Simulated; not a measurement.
The input, for the program:

```yaml
crystal:
  periodic: [false, false, false]
  atoms:
    - {symbol: Cl, position_ang: [-0.000015, -0.280763, 1.937572]}
    - {symbol: B, position_ang: [0.000032, -0.350509, 0.247624]}
    - {symbol: P, position_ang: [-0.000016, -0.328377, -1.458560]}
    - {symbol: H, position_ang: [-0.000001, 0.959649, -0.726635]}
basis:
  gaussian: {orbitals: cc-pVDZ}
magnetization: {spin_polarized: true, initial_magnetization: 0}
correlation: {method: mp2, electrons: outside_noble_gas}
```

```sh
$ dft run in.yaml --threads 1 --pin off --events-out ev --progress --plain --max-ram 2393MiB
```

**Question.** Roughly how long does this take on 1 thread of Arm Neoverse V1, shared host, and how much host memory?

**Answer.** 0.81 s wall and 0.18 GiB.

```
562 factors; integrals over basis functions are off by at most 1.5e-3 eV
mean field evaluation 1: about -22461.8905 eV, gradient 9.9e0 eV
mean field evaluation 2: about -22461.9422 eV, gradient 1.0e1 eV
mean field evaluation 4: about -22462.8442 eV, gradient 1.6e0 eV
mean field evaluation 8: about -22462.8838 eV, gradient 1.4e-1 eV
mean field evaluation 16: about -22462.5592 eV, gradient 2.1e0 eV
mean field -22462.88423950 eV, -825.4957699119 hartree, gradient 1.4e-6 eV, S^2 0.000000; 2 other end points of the search recorded, 0 dependent functions left out
11 core orbitals not correlated: weight in the atoms' cores, before any rotation towards them, 1.000 or more for the frozen orbitals, at most 0.000 for the correlated occupied ones
reference -22462.88423950 eV, -825.4957699119 hartree; 8, 8 occupied and 36, 36 virtual orbitals, 562 factors
second order -9.08453276 eV of doubles, -0.00000000 eV of singles
Total energy: -22471.96877226 eV, -825.8296203330 hartree
```
